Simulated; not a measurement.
Input for the program: R-PBE0/def2-TZVPPD on CH3F (SMILES CF) with ghost functions. Files ending in .json are basis or fitting sets from the Basis Set Exchange.

Input:
```yaml
crystal:
  periodic: [false, false, false]
  atoms:
    - {symbol: C, position_ang: [-0.49279672, -0.72917343, 3.67973502]}
    - {symbol: F, position_ang: [0.34653352, 0.26373972, 3.18173847]}
    - {symbol: H, position_ang: [-0.10355472, -1.70051019, 3.37401466]}
    - {symbol: H, position_ang: [-0.51232778, -0.65326777, 4.76715204]}
    - {symbol: H, position_ang: [-1.49214756, -0.57821938, 3.27099969]}
basis:
  gaussian:
    orbitals: def2-TZVPPD.json
    ghost_atoms:
      - {symbol: Si, position_ang: [0.16149130, 0.13117094, 0.03924316]}
      - {symbol: H, position_ang: [-1.16059427, 0.47776791, 0.60672008]}
      - {symbol: H, position_ang: [1.15143419, 1.17778745, 0.36702817]}
      - {symbol: H, position_ang: [0.03266934, 0.02505831, -1.43417435]}
      - {symbol: H, position_ang: [0.60231439, -1.17765768, 0.57120317]}
hamiltonian:
  xc: {name: PBE0}
scf: {lower_state_search: off}
```

Output:

```
WARN dft: RAYON_NUM_THREADS=1 ignored (pool sized by the plan → 1); use --threads N
Functional definition: PBE0
these checks for a lower state are left out or cut short: stability, starts, cluster_reference, orbital_swaps, neighbouring_geometries, increment
integrals: 0.14 GiB planned
1058 factors; their error is unknown
mean field: 1.21 GiB planned
mean field evaluation 1: about -3798.2500 eV, gradient 3.1e1 eV
mean field evaluation 2: about -3798.3177 eV, gradient 3.2e1 eV
mean field evaluation 4: about -3800.2388 eV, gradient 1.7e0 eV
mean field evaluation 8: about -3800.2434 eV, gradient 1.1e-2 eV
mean field evaluation 16: about -3800.2402 eV, gradient 1.8e-6 eV
mean field -3800.24018313 eV, -139.6562508349 hartree, gradient 1.8e-6 eV, S^2 0.000000; 0 other end points of the search recorded, 0 dependent functions left out
reference -3800.24021116 eV, -139.6562518646 hartree; 9, 9 occupied and 235, 235 virtual orbitals, 1058 factors
Total energy: -3800.24021116 eV, -139.6562518646 hartree
Checks for a lower state left out: stability, starts, cluster_reference, orbital_swaps, neighbouring_geometries, increment
```

Self-consistency was reached.

Cost: very roughly 4 core-seconds.
